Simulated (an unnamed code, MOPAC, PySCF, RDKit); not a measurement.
Noncovalent pair: NH3 (SMILES N) (first 4 atoms) with NH3 (SMILES N); geometry from B3LYP-D3(BJ)/def2-TZVP, rigid monomers moved along the line of their centres of mass till H2···N5 is 3.13 Å.
(charge 0, multiplicity 1):
```xyz
8

N     -0.20289    -0.03620     0.25073
H      0.01979     0.13166     1.23083
H      0.61316    -0.45502    -0.18130
H     -0.33971     0.86602    -0.19109
N     -0.06759     0.09044     4.36087
H     -0.89014    -0.49977     4.30394
H      0.63206    -0.41109     4.89584
H     -0.32069     0.91755     4.88914
```

Monomers are frozen at their geometry in the pair; levels with a basis set take the counterpoise correction.

The state reached by PM3 isn't checked.

The values were computed with the unnamed code; MOPAC for PM3 (differences of heats of formation); PySCF for the dispersion terms; RDKit for the force fields. Values without a source in brackets are computed.

Problem. One of these levels gives -81.5 meV for the interaction energy. Name it.
(A) MMFF94
(B) PBE-D4/def2-TZVPPD
(C) PM3

Solution. B, PBE-D4/def2-TZVPPD. The others give -57.8 (MMFF94), -16.7 (PM3)
